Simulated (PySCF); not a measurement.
A PySCF script (with the pyscf-properties extension) for the NMR shieldings of SMILES C=CPCCC, C₅H₁₁P, on a GFN2-xTB geometry:

```python
import basis_set_exchange as bse
import numpy as np
from pyscf import gto, dft
from pyscf.prop import nmr

atoms = """
C    -3.419064    0.364399    0.331403
C    -2.378623    0.162462   -0.461005
P    -1.082263   -1.081941   -0.197065
C     0.370888    0.086484   -0.095515
C     1.617872   -0.635497    0.405190
C     2.835940    0.280068    0.404799
H    -3.546010   -0.182596    1.251964
H    -4.188675    1.081454    0.092684
H    -2.285107    0.705482   -1.395466
H    -1.272600   -1.194709    1.186733
H     0.123027    0.928948    0.556480
H     0.546061    0.477234   -1.103219
H     1.811102   -1.502538   -0.231113
H     1.438192   -1.005856    1.417854
H     3.051951    0.624922   -0.604339
H     2.660736    1.149896    1.034750
H     3.709576   -0.246183    0.782514
"""
names = dict.fromkeys(["C", "P", "H"], "pcSseg-1")
basis = {el: gto.basis.parse(bse.get_basis(n, elements=[el], fmt="nwchem")) for el, n in names.items()}
mol = gto.M(atom=atoms, basis=basis, charge=0, verbose=0)
mf = dft.RKS(mol, xc="PBE0")
mf.grids.level = 2
mf.grids.alignment = dft.numint.BLKSIZE   # the property module wants whole blocks of grid points
mf.conv_tol = 1e-9
mf.kernel()

calc = nmr.RKS(mf)   # GIAO
C = mf.mo_coeff
Co = C[:, mf.mo_occ > 0]
resp = mf.gen_response(singlet=True, hermi=2)
def vind(x):   # induced exchange potential for any number of trial vectors
    d = np.einsum("pi,xij,qj->xpq", C, 2 * x.reshape(-1, C.shape[1], Co.shape[1]), Co, optimize=True)
    return np.einsum("xpq,pi,qj->xij", resp(d - d.transpose(0, 2, 1)), C, Co, optimize=True).ravel()
mo1, _ = nmr.rhf.solve_mo1(calc, with_cphf=vind)
sigma = calc.kernel(mo1)
for i, s in enumerate(sigma):   # ppm
    w = np.linalg.eigvalsh((s + s.T) / 2)
    print("%2d %-2s iso %8.1f  s11 %8.1f  s22 %8.1f  s33 %8.1f" % (i, mol.atom_pure_symbol(i), w.mean(), *w))
```

Task: Give the expected output.

Result: 
```
 0 C  iso     58.9  s11    -56.4  s22     75.5  s33    157.6
 1 C  iso     40.4  s11    -80.1  s22     38.9  s33    162.5
 2 P  iso    381.6  s11    332.4  s22    354.4  s33    458.0
 3 C  iso    154.6  s11    132.3  s22    154.1  s33    177.3
 4 C  iso    161.2  s11    151.7  s22    158.3  s33    173.6
 5 C  iso    167.8  s11    154.8  s22    161.0  s33    187.6
 6 H  iso     25.8  s11     22.4  s22     24.8  s33     30.1
 7 H  iso     25.9  s11     22.3  s22     24.9  s33     30.6
 8 H  iso     25.3  s11     22.7  s22     24.6  s33     28.6
 9 H  iso     27.9  s11     24.0  s22     28.1  s33     31.7
10 H  iso     29.8  s11     25.1  s22     30.7  s33     33.6
11 H  iso     30.3  s11     25.9  s22     30.6  s33     34.5
12 H  iso     30.2  s11     25.1  s22     30.3  s33     35.1
13 H  iso     30.4  s11     25.0  s22     30.8  s33     35.4
14 H  iso     30.7  s11     26.6  s22     28.9  s33     36.5
15 H  iso     30.7  s11     26.5  s22     29.0  s33     36.4
16 H  iso     30.3  s11     25.6  s22     27.5  s33     37.9
```

These numbers come from an equivalent density-fitted implementation of the same equations, which agrees with the script to about 0.01 ppm for H and up to a few tenths of a ppm for heavy atoms, so last digits may differ.

Size and cost of the density-fitted run: 164 basis functions, 15 s wall time on 1 thread of an Arm Neoverse V2, shared host; peak memory 0.74 GiB.
